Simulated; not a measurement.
Input (RPA@PBE/cc-pVTZ):

Input:
```yaml
crystal:
  periodic: [false, false, false]
  atoms:
    - {symbol: O, position_ang: [-0.03358599, 1.35244432, -0.19132675]}
    - {symbol: C, position_ang: [-0.02298824, 0.02608309, 0.34390833]}
    - {symbol: H, position_ang: [0.79751410, 1.78006367, 0.04092007]}
    - {symbol: H, position_ang: [0.10297798, 0.08688173, 1.44150946]}
    - {symbol: C, position_ang: [-1.33803449, -0.58604795, 0.05002014]}
    - {symbol: C, position_ang: [1.14695488, -0.79080276, -0.21079365]}
    - {symbol: H, position_ang: [1.07992468, -0.84954531, -1.29760345]}
    - {symbol: H, position_ang: [-2.17250250, 0.04060755, -0.22648968]}
    - {symbol: H, position_ang: [2.09977048, -0.32776419, 0.05824743]}
    - {symbol: H, position_ang: [-1.49388676, -1.64185974, 0.21779862]}
    - {symbol: H, position_ang: [1.13929704, -1.80333248, 0.19742255]}
basis:
  gaussian:
    orbitals: cc-pVTZ
hamiltonian:
  xc: pbe
magnetization: {spin_polarized: true, initial_magnetization: 1}
correlation: {method: rpa, electrons: outside_noble_gas}
```

Output:

```
WARN dft: RAYON_NUM_THREADS=4 ignored (pool sized by the plan → 4); use --threads N
Functional definition: PBE
integrals: 0.47 GiB planned
1241 factors; integrals over basis functions are off by at most 1.1e-3 eV
mean field: 1.12 GiB planned
mean field evaluation 1: about -5253.5576 eV, gradient 5.3e1 eV
mean field evaluation 2: about -5253.5480 eV, gradient 5.3e1 eV
mean field evaluation 4: about -5264.9693 eV, gradient 1.3e1 eV
mean field evaluation 8: about -5265.5719 eV, gradient 5.6e-1 eV
mean field evaluation 16: about -5265.5715 eV, gradient 2.8e-4 eV
mean field -5265.57152092 eV, -193.5061842612 hartree, gradient 1.7e-6 eV, S^2 0.753692; 0 other end points of the search recorded, 0 dependent functions left out
4 core orbitals not correlated
reference -5238.72874438 eV, -192.5197304180 hartree; 13, 12 occupied and 201, 202 virtual orbitals, 1241 factors
Total energy: -5272.02535646 eV, -193.7433583428 hartree
```
